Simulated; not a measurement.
Ideal-gas functions of C2H3NS, SMILES `N=CC=S` at 800 K and 1 bar, from a frequency run at PBE0-D4/def2-TZVP.

Molar mass 73.12 g/mol, point group Cs (symmetry number 1), electronic degeneracy 1, moments of inertia 26.801, 127.948, 154.75 u Å². Harmonic wavenumbers (cm⁻¹, unscaled): 134, 259, 661, 688, 878, 960, 1138, 1154, 1225, 1381, 1425, 1705, 3104, 3122, 3376.

Use S(trans) = R[1.5 ln M + 2.5 ln T − 1.1517]; rotational temperatures θ = 24.2544 K / I; S(rot) = R[ln(√π/σ · √(T³/θAθBθC)) + 1.5]; for each mode x = 1.438777 ν̃/T, S = R[x/(eˣ − 1) − ln(1 − e⁻ˣ)] and H = RT x/(eˣ − 1); 1 cm⁻¹ = 0.0119627 kJ/mol; R = 8.31446 J/(mol·K).

By hand: the entropy, in J/(mol·K).

Translation 182.9. Rotation: θ = 0.905, 0.1896, 0.1567 K, giving 115.6. Vibration, mode by mode: 20.17, 14.74, 7.35, 7.05, 5.33, 4.74, 3.67, 3.59, 3.25, 2.60, 2.45, 1.64, 0.21, 0.20, 0.14, in all 77.1. Electronic 0.0. Sum 375.6 J/(mol·K).

By hand: H − E and G − E in kJ/mol, counted from the electronic energy.

Zero-point energy ½ × 21210 × 0.0119627 = 126.9; thermal vibration 33.3; translation, rotation and pV give 4 RT = 26.6. H − E = 186.8 kJ/mol, and G − E = 186.8 − 800 × 375.6/1000 = -113.7 kJ/mol.

Vibration gives 21 % of the entropy, 20.2 J/(mol·K) of it from the mode under 150 cm⁻¹: soft modes count most, and the harmonic formula is weakest for them. The sum counts one conformer and one mirror image; others add a mixing term.

Wall times of runs on this molecule (7 atoms): PBE0-D4/def2-TZVP relaxation, 19 s; PBE0-D4/def2-TZVP vibrational analysis, 80 s. They ran on 2 threads of Arm Neoverse V1. The hosts were shared with other jobs. The program was a development build.
